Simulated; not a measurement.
A nudged elastic band was laid between two geometries of ClH₄NSi (7 atoms, charge 0, multiplicity 1).

These are results of an electronic-structure code, RKS PBE0-D4/def2-SVP, not measurements.

- movable images: 9
- climbing image: yes
- spring: 5.0 eV/Å²
- optimiser: quadratic models (default)
- start path: through a guess of the saddle point
- force threshold: 0.03 eV/Å
- iteration limit: 60
- end points: relaxed

First end point:

```xyz
7
Properties=species:S:1:pos:R:3
Si 0.226 0.059 0.001
Cl 0.513 0.099 2.068
H 1.584 0.100 -0.604
N -0.685 1.366 -0.629
H -1.685 1.412 -0.463
H -0.281 2.295 -0.667
H -0.503 -1.202 -0.293
```

Last end point:

```xyz
7
Properties=species:S:1:pos:R:3
Si -0.215 -0.517 -0.487
Cl 1.923 1.248 1.636
H 1.497 0.174 1.006
N -0.814 1.080 -0.457
H -1.619 1.452 -0.952
H -0.343 1.781 0.111
H -1.261 -1.089 -1.444
```

Task: Which bonds break or form, and what moves?

Result: Bonds broken: Si1–Cl2, Si1–H3. Bonds formed: Cl2–H3. ClH4NSi becomes ClH + H3NSi.

Task: What energy profile does the band end with?

Result: The run converged. The highest image is number 3 of 0 to 10, 63.9 kcal/mol above the first end and 6.9 kcal/mol above the last; the last end lies 57.0 kcal/mol above the first. Neighbouring images differ by up to 1.5 eV, so the band resolves the path poorly. A vibrational analysis at the climbing image gives one clearly imaginary mode, 724i cm⁻¹: a first-order saddle point. The orbitals stay closed-shell, which can raise the energy where a bond breaks towards radicals; this wasn't checked here.

| image | path coordinate (Å) | energy (kcal/mol) | Si1–Cl2 (Å) | Si1–H3 (Å) | Cl2–H3 (Å) |
| --- | --- | --- | --- | --- | --- |
| 0 | 0.00 | 0.0 | 2.09 | 1.49 | 2.88 |
| 1 | 0.51 | 8.0 | 2.12 | 1.47 | 2.49 |
| 2 | 1.03 | 42.3 | 2.36 | 1.47 | 2.01 |
| 3 | 1.54 | 63.9 | 2.68 | 1.65 | 1.58 |
| 4 | 2.10 | 59.5 | 3.12 | 2.13 | 1.33 |
| 5 | 2.66 | 58.9 | 3.41 | 2.31 | 1.32 |
| 6 | 3.22 | 58.7 | 3.60 | 2.38 | 1.31 |
| 7 | 3.78 | 58.3 | 3.70 | 2.42 | 1.31 |
| 8 | 4.34 | 58.0 | 3.66 | 2.41 | 1.31 |
| 9 | 4.90 | 57.5 | 3.57 | 2.38 | 1.32 |
| 10 | 5.46 | 57.0 | 3.49 | 2.37 | 1.32 |

Task: What is the geometry of the highest image?

Result: 
```xyz
7
Properties=species:S:1:pos:R:3
Si 0.219 0.064 -0.530
Cl 1.196 -0.091 1.966
H 1.556 0.081 0.439
N -0.806 1.411 -0.707
H -1.808 1.393 -0.553
H -0.449 2.351 -0.833
H -0.739 -1.080 -0.369
```

Run time: 7.2 min on 1 thread of Arm Neoverse V2, with other jobs on the host, peak memory 0.13 GiB.
